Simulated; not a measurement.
Born–Oppenheimer molecular dynamics of BFH$_{3}$Si (6 atoms, charge 0, multiplicity 2). It starts at the highest image of a converged band, a first-order saddle point between two minima.

Computed with UKS LDA/def2-SVP.

```yaml
ensemble: NVE (velocity Verlet)
time_step: 0.5 fs
steps_asked: 200
starting_velocities_drawn_for: 100 K
seed: 8419
```

Frames 5 fs apart, positions in Å, forces in eV/Å.

Velocities at 30 fs (Å/ps):

```
F -0.17 -0.90 1.73
B 1.49 0.37 -7.97
Si -1.85 1.97 -0.27
H -8.54 -2.35 22.10
H 41.41 -27.87 48.74
H 5.86 -11.65 -10.56
```

```xyz
6
Properties=species:S:1:pos:R:3:forces:R:3 time_fs=30 energy_less_start_eV=-0.298 T=677
F 0.135 -2.325 0.265 -0.34 -0.63 0.24
B 0.257 -1.042 0.439 0.79 0.85 -0.97
Si -0.423 0.661 0.068 -0.94 0.80 -0.36
H -1.489 1.318 -0.868 0.23 -0.40 0.48
H 1.298 -0.433 -0.052 0.16 -0.44 0.64
H 0.421 1.786 0.607 0.09 -0.18 -0.03
6
Properties=species:S:1:pos:R:3:forces:R:3 time_fs=35 energy_less_start_eV=-0.721 T=1494
F 0.131 -2.333 0.275 -0.72 -0.06 0.23
B 0.278 -1.033 0.388 2.07 -0.21 -0.79
Si -0.437 0.674 0.066 -0.43 0.23 0.12
H -1.530 1.274 -0.723 -0.59 0.12 -0.22
H 1.498 -0.628 0.274 -0.57 -0.32 0.57
H 0.475 1.730 0.560 0.25 0.25 0.09
6
Properties=species:S:1:pos:R:3:forces:R:3 time_fs=40 energy_less_start_eV=-0.939 T=1915
F 0.118 -2.341 0.288 -0.99 0.61 -0.40
B 0.343 -1.029 0.322 2.32 -1.44 0.85
Si -0.454 0.689 0.064 0.06 0.39 0.01
H -1.679 1.240 -0.606 -0.05 -0.01 0.03
H 1.566 -0.885 0.717 -0.97 0.49 -0.31
H 0.569 1.714 0.525 -0.36 -0.03 -0.18
6
Properties=species:S:1:pos:R:3:forces:R:3 time_fs=45 energy_less_start_eV=-0.742 T=1536
F 0.093 -2.343 0.295 -0.63 0.67 -1.11
B 0.455 -1.054 0.274 0.19 -0.98 2.17
Si -0.470 0.706 0.062 0.12 -0.66 -0.25
H -1.837 1.205 -0.486 0.77 -0.21 0.22
H 1.429 -1.033 1.094 -0.09 0.93 -0.90
H 0.591 1.705 0.454 -0.35 0.25 -0.12
6
Properties=species:S:1:pos:R:3:forces:R:3 time_fs=50 energy_less_start_eV=-0.472 T=1013
F 0.061 -2.336 0.289 0.18 0.55 -1.12
B 0.571 -1.099 0.271 -2.23 0.28 1.86
Si -0.485 0.718 0.059 1.53 -2.03 0.07
H -1.853 1.132 -0.329 -0.29 0.18 -0.27
H 1.273 -0.977 1.276 0.90 0.50 -0.56
H 0.536 1.757 0.356 -0.09 0.53 0.01
6
Properties=species:S:1:pos:R:3:forces:R:3 time_fs=55 energy_less_start_eV=-0.379 T=834
F 0.031 -2.322 0.270 0.83 0.49 -0.51
B 0.641 -1.138 0.310 -2.76 1.51 1.34
Si -0.487 0.713 0.055 1.76 -1.46 0.12
H -1.909 1.090 -0.222 -0.14 0.04 -0.22
H 1.303 -0.811 1.311 0.69 -0.41 -0.67
H 0.444 1.911 0.254 -0.39 -0.17 -0.07
6
Properties=species:S:1:pos:R:3:forces:R:3 time_fs=60 energy_less_start_eV=-0.532 T=1128
F 0.011 -2.302 0.244 1.08 0.49 0.05
B 0.651 -1.144 0.378 -2.44 2.09 0.50
Si -0.475 0.696 0.053 0.41 -0.78 0.02
H -1.984 1.051 -0.167 0.76 -0.39 -0.04
H 1.497 -0.737 1.194 0.29 -0.96 -0.54
H 0.273 2.035 0.139 -0.11 -0.45 0.01
6
Properties=species:S:1:pos:R:3:forces:R:3 time_fs=65 energy_less_start_eV=-0.948 T=1932
F 0.004 -2.275 0.218 0.87 0.80 0.39
B 0.608 -1.106 0.457 -0.97 1.35 -0.27
Si -0.459 0.672 0.051 0.61 -1.03 0.24
H -1.920 0.929 -0.125 -0.31 -0.39 -0.09
H 1.751 -0.878 0.945 -0.67 -0.72 -0.41
H 0.083 2.068 0.028 0.47 -0.02 0.13
6
Properties=species:S:1:pos:R:3:forces:R:3 time_fs=70 energy_less_start_eV=-0.910 T=1859
F 0.008 -2.238 0.197 -0.16 1.10 0.72
B 0.546 -1.042 0.529 1.40 -1.03 -1.55
Si -0.438 0.639 0.052 0.15 -0.24 0.27
H -1.912 0.715 -0.101 -0.41 -0.27 -0.04
H 1.843 -1.165 0.616 -1.41 0.62 0.41
H -0.010 2.080 -0.054 0.42 -0.18 0.19
6
Properties=species:S:1:pos:R:3:forces:R:3 time_fs=75 energy_less_start_eV=-0.420 T=913
F 0.009 -2.188 0.185 -1.69 0.22 0.77
B 0.510 -0.997 0.568 1.29 -1.94 -2.14
Si -0.416 0.605 0.054 -1.65 0.39 0.08
H -1.969 0.447 -0.087 0.88 0.20 0.02
H 1.670 -1.317 0.381 1.03 1.37 1.07
H -0.006 2.053 -0.091 0.14 -0.24 0.20
6
Properties=species:S:1:pos:R:3:forces:R:3 time_fs=80 energy_less_start_eV=-0.544 T=1151
F -0.010 -2.136 0.183 -1.70 -1.10 0.48
B 0.504 -0.992 0.561 2.19 -0.74 -1.60
Si -0.407 0.573 0.057 -1.18 0.32 0.21
H -1.867 0.223 -0.075 -0.14 0.50 -0.19
H 1.692 -1.169 0.386 0.80 0.76 1.01
H 0.037 1.981 -0.083 0.03 0.26 0.09
6
Properties=species:S:1:pos:R:3:forces:R:3 time_fs=85 energy_less_start_eV=-0.696 T=1445
F -0.050 -2.098 0.187 -0.45 -1.72 0.26
B 0.548 -1.001 0.521 3.46 1.13 -0.49
Si -0.408 0.544 0.062 -0.32 0.78 0.17
H -1.800 0.110 -0.106 -0.92 0.48 -0.32
H 1.862 -0.865 0.616 -1.55 -0.76 0.33
H 0.082 1.955 -0.052 -0.22 0.08 0.05
```

Of the whole run (100 fs, mean temperature of the second half 1300 K): The conserved energy stayed within 0.16 meV per atom of its start (net change 0.024 meV per atom), so the integration is sound. The kinetic energy rose, since the run started high on the potential surface and went downhill. A run of 0.1 ps of so small a system gives no equilibrium averages.

Run time: 5.3 min on 1 thread of AMD EPYC (Zen 3), on a shared host, peak memory 0.12 GiB.
